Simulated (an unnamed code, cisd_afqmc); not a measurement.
System: O, charge 0, triplet.

Quantity: first ionisation energy (O+ (quartet) against O (triplet)), in eV. Open shells are spin-unrestricted; no spin-orbit coupling. Cores are frozen in correlated methods. Rows without X2C or -DK are non-relativistic. AFQMC/CISD: phaseless, guided by CISD from CCSD amplitudes; bars are statistical, one sigma. Outlying blocks are dropped, and bars are widened where a walk drifts. Over all cases where full CI ran beside it in this data, AFQMC minus full CI had a median of +0.1 mEh and passed +0.4 mEh in a tenth of the cases. CBS(X,Y): correlation extrapolated as X^-3, Hartree-Fock from the larger set. A bracket is a step between two methods taken in the basis named. Functionals run without relativity, which enters their misses. Double hybrids freeze cores in their MP2 part. '+ core + X2C': CCSD(T) terms for core correlation (cc-pwCVTZ) and scalar relativity (cc-pVTZ-DK). Full CI freezes restricted core orbitals, also for open shells; the composite that ends in it estimates full CI at the basis-set limit.

Measured: 13.62 eV (NIST values in pymatgen's periodic table), between the lowest fine-structure levels.

```csv
level,program,first ionisation energy (eV),error against that value
PBE/def2-TZVPD,unnamed code,14.05,0.43
B3LYP/def2-TZVPD,unnamed code,14.13,0.51
r2SCANh/def2-TZVPD,unnamed code,13.65,0.03
B2GP-PLYP/def2-TZVPD,unnamed code,13.66,0.04
CCSDTQ/aug-cc-pVTZ,unnamed code,13.42,-0.20
AFQMC/CISD/aug-cc-pVTZ,cisd_afqmc,13.42 ± 0.01,-0.20
FCI/aug-cc-pVDZ,unnamed code,13.16,-0.46
"CCSD(T)/CBS(aug-cc-pVTZ,aug-cc-pVQZ) + [CCSDT(Q) - CCSD(T)]/aug-cc-pVQZ + [FCI - CCSDT(Q)]/aug-cc-pVDZ + core + X2C",unnamed code,13.60,-0.02
"CCSD(T)/CBS(aug-cc-pVTZ,aug-cc-pVQZ) + [CCSDT(Q) - CCSD(T)]/aug-cc-pVQZ + [FCI - CCSDT(Q)]/aug-cc-pVTZ + core + X2C",unnamed code,13.61,-0.01
```

The unnamed code is a quantum-chemistry and plane-wave program.
